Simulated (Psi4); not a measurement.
# AlH3Cl− (SMILES [AlH3-][Cl]) at PBE-D3(BJ)+ATM/pcSseg-2 (density fitting)

What is the electrostatic solvation energy at fixed shape (ddCOSMO, carbon tetrachloride) of AlH3Cl− at PBE-D3(BJ)+ATM/pcSseg-2 (density fitting)? 

The calculation is run with Psi4 1.11.

5 further runs of the same task are left out: 5 set aside as unsound or not needed.

### 1 The structure to begin with

The species is AlH3Cl− (5 atoms), meant as a singlet with charge -1. As SMILES, `[AlH3-][Cl]`. Geometry: a GFN2-xTB (4 decimals) relaxation, a rough one for these elements and not checked as a minimum.

Bond lengths: Al1–Cl2 2.098 Å, Al1–H3 1.609 Å, Al1–H4 1.608 Å, Al1–H5 1.608 Å. Angles: Cl2–Al1–H3 107.0°, Cl2–Al1–H4 107.0°, Cl2–Al1–H5 107.1°, H3–Al1–H4 111.8°, H3–Al1–H5 111.7°, H4–Al1–H5 111.8°.

### 2 The energy at PBE-D3(BJ)+ATM/pcSseg-2 (density fitting)

Contents of alclh3.sdf:

```

     RDKit          3D

  5  4  0  0  0  0  0  0  0  0999 V2000
    0.1092   -0.0004   -0.0825 Al  0  0  0  0  0  4  0  0  0  0  0  0
   -1.5627   -0.0021    1.1843 Cl  0  0  0  0  0  0  0  0  0  0  0  0
    0.2261    1.4785   -0.7042 H   0  0  0  0  0  0  0  0  0  0  0  0
   -0.1602   -1.1064   -1.2183 H   0  0  0  0  0  0  0  0  0  0  0  0
    1.3877   -0.3695    0.8207 H   0  0  0  0  0  0  0  0  0  0  0  0
  2  1  1  0
  3  1  1  0
  4  1  1  0
  5  1  1  0
M  CHG  1   1  -1
M  END
$$$$
```

Contents of run_ase.py:

```python
import numpy as np
from ase.calculators.psi4 import Psi4
from ase.io import read

a = read('alclh3.sdf')
calc = Psi4(atoms=a, method='pbe-d3bjatm', basis='pcSseg-2', memory='1600MB', num_threads=1, charge=-1, multiplicity=1, label='calc', reference='rks')
calc.psi4.set_options({'scf_type': 'mem_df'})
a.calc = calc

print(f'energy: {a.get_potential_energy():.6f} eV')
```

Started as:

```sh
$ python run_ase.py
```

calc.dat:

```text
[...]
  Running in c1 symmetry.
[...]
  Nuclear repulsion =   78.195415628964284
[...]
  Multiplicity = 1
[...]
  Nalpha       = 17
  Nbeta        = 17
[...]
    Number of basis functions: 128
[...]
   @DF-RKS iter   1:  -704.05760752910544   -2.56543e-01   4.56528e-03 DIIS/ADIIS
[...]
   @DF-RKS iter   8:  -704.24002238402090   -2.91070e-08   4.52617e-07 DIIS
[...]
    Orbital Energies [Eh]
    ---------------------
    Doubly Occupied:
       1A   -100.434753     2A    -55.134137     3A     -8.954887
       4A     -6.773162     5A     -6.770316     6A     -6.770314
       7A     -3.698413     8A     -2.302454     9A     -2.299013
      10A     -2.299006    11A     -0.533780    12A     -0.189097
      13A     -0.105585    14A     -0.103520    15A     -0.103497
      16A     -0.044531    17A     -0.044417
[...]
  @DF-RKS Final Energy:  -704.24002238402090
   => Energetics <=
    Nuclear Repulsion Energy =             78.1954156289642839
    One-Electron Energy =               -1137.8189353332054452
    Two-Electron Energy =                 403.2990159814826256
    DFT Exchange-Correlation Energy =     -47.9128721946444287
    Empirical Dispersion Energy =          -0.0026464666179873
    VV10 Nonlocal Energy =                  0.0000000000000000
    Total Energy =                       -704.2400223840209037
[...]
 Multipole Moments:
 ------------------------------------------------------------------------------------
     Multipole            Electronic (a.u.)      Nuclear  (a.u.)        Total (a.u.)
 ------------------------------------------------------------------------------------
 L = 1.  Multiply by 2.5417464519 to convert [e a0] to [Debye]
 Dipole X            :         -4.3869325            3.4415897           -0.9453428
 Dipole Y            :         -0.0090186            0.0059486           -0.0030700
 Dipole Z            :          3.3258379           -2.6087366            0.7171013
 Magnitude           :                                                    1.1865567
[...]
```

On the terminal:

```text
energy: -19163.347103 eV
```

Run time: 6.3 s. Hardware: 1 thread of AMD EPYC 9R45 (Zen 5), shared host; peak memory 0.57 GiB.

### 3 The energy at PBE-D3(BJ)+ATM/pcSseg-2 (density fitting, ddCOSMO carbon tetrachloride)

Contents of alclh3.json:

```json
{
  "schema_name": "qcschema_input",
  "schema_version": 1,
  "molecule": {
    "schema_name": "qcschema_molecule",
    "schema_version": 2,
    "symbols": ["Al", "Cl", "H", "H", "H"],
    "geometry": [0.2062825, -0.00083148, -0.15590241, -2.95311281, -0.00398732, 2.23790816, 0.42724818, 2.79394118, -1.33072624, -0.30271523, -2.09081188, -2.30225334, 2.62229735, -0.69832939, 1.55095492],
    "molecular_charge": -1,
    "molecular_multiplicity": 1,
    "fix_symmetry": "c1",
    "fix_com": true,
    "fix_orientation": true
  },
  "driver": "energy",
  "model": {
    "method": "pbe-d3bjatm",
    "basis": "pcSseg-2"
  },
  "keywords": {
    "reference": "rks",
    "scf_type": "mem_df",
    "ddx": true,
    "ddx_model": "cosmo",
    "ddx_solvent": "carbontetrachloride",
    "ddx_radii_set": "uff"
  }
}
```

Started as:

```sh
$ psi4 --qcschema alclh3.json -n 1 --memory 1600MB
```

stdout:

```text
[...]
  Running in c1 symmetry.
[...]
  Nuclear repulsion =   78.196689845815982
[...]
  Multiplicity = 1
[...]
  Nalpha       = 17
  Nbeta        = 17
[...]
    Number of basis functions: 128
[...]
   @DF-RKS iter   1:  -704.11361834715103   -3.11303e-01   4.50874e-03 DIIS/ADIIS
[...]
   @DF-RKS iter   8:  -704.28901714019332   -1.50950e-08   3.19936e-07 DIIS
[...]
    Orbital Energies [Eh]
    ---------------------
    Doubly Occupied:
       1A   -100.531134     2A    -55.232117     3A     -9.051293
       4A     -6.869573     5A     -6.866713     6A     -6.866706
       7A     -3.796368     8A     -2.400367     9A     -2.397013
      10A     -2.396966    11A     -0.630463    12A     -0.286487
      13A     -0.202647    14A     -0.200758    15A     -0.200663
      16A     -0.142969    17A     -0.142561
[...]
  @DF-RKS Final Energy:  -704.28901714019332
   => Energetics <=
    Nuclear Repulsion Energy =             78.1966898458159818
    One-Electron Energy =               -1137.8570268721989578
    Two-Electron Energy =                 403.3390812582208014
    DFT Exchange-Correlation Energy =     -47.9160342472283673
    Empirical Dispersion Energy =          -0.0026464803285795
    VV10 Nonlocal Energy =                  0.0000000000000000
    DD Solvation Energy =                 -0.0490806444743486
    Total Energy =                       -704.2890171401933230
[...]
 Multipole Moments:
 ------------------------------------------------------------------------------------
     Multipole            Electronic (a.u.)      Nuclear  (a.u.)        Total (a.u.)
 ------------------------------------------------------------------------------------
 L = 1.  Multiply by 2.5417464519 to convert [e a0] to [Debye]
 Dipole X            :         45.2779813          -44.7744150            0.5035664
 Dipole Y            :          0.0993332           -0.0737938            0.0255394
 Dipole Z            :        -34.3027268           33.9356827           -0.3670441
 Magnitude           :                                                    0.6236607
[...]
```

The result, in JSON:

```text
{
 "driver": "energy",
 "model": {
  "method": "pbe-d3bjatm",
  "basis": "pcSseg-2"
 },
 "success": true,
 "return_result": -704.2890171401933,
 "properties": {
  "calcinfo_nbasis": 128,
  "calcinfo_nmo": 128,
  "calcinfo_nalpha": 17,
  "calcinfo_nbeta": 17,
  "calcinfo_natom": 5,
  "nuclear_repulsion_energy": 78.19668984581598,
  "return_energy": -704.2890171401933,
  "scf_one_electron_energy": -1137.857026872199,
  "scf_two_electron_energy": 403.3390812582208,
  "scf_xc_energy": -47.91603424722837,
  "scf_dispersion_correction_energy": -0.0026464803285795387,
  "scf_dipole_moment": [0.5035663566699355, 0.025539386141596787, -0.367044116736011],
  "scf_total_energy": -704.2890171401933,
  "scf_iterations": 8
 }
}
```

Run time: 10 s. Hardware: 1 thread of AMD EPYC 9R45 (Zen 5), shared host; peak memory 0.56 GiB.

### 4 Summary of results

At PBE-D3(BJ)+ATM/pcSseg-2 (density fitting):

```
                                                                            quantity          value
                                                             gas phase: total energy  -704.24002 Eh
                                                              gas phase: HOMO energy       -1.21 eV
                                                              gas phase: LUMO energy        4.28 eV
                    gas phase: HOMO–LUMO gap (to an unbound level, set by the basis)        5.49 eV
                                                        gas phase: dispersion energy   -6.95 kJ/mol
                                         ddCOSMO, carbon tetrachloride: total energy  -704.28902 Eh
                                          ddCOSMO, carbon tetrachloride: HOMO energy       -3.88 eV
                                          ddCOSMO, carbon tetrachloride: LUMO energy        1.54 eV
ddCOSMO, carbon tetrachloride: HOMO–LUMO gap (to an unbound level, set by the basis)        5.42 eV
                                    ddCOSMO, carbon tetrachloride: dispersion energy   -6.95 kJ/mol
                           ddCOSMO, carbon tetrachloride: solvent term in the energy  -128.9 kJ/mol
                                    energy change from gas to solvent at fixed shape      -1.333 eV
```

In words: The solvent model (ddCOSMO, carbon tetrachloride) lowers the energy by 1.33 eV (−31 kcal/mol) at the same shape. It holds the electrostatic part alone, without cavity or dispersion terms.
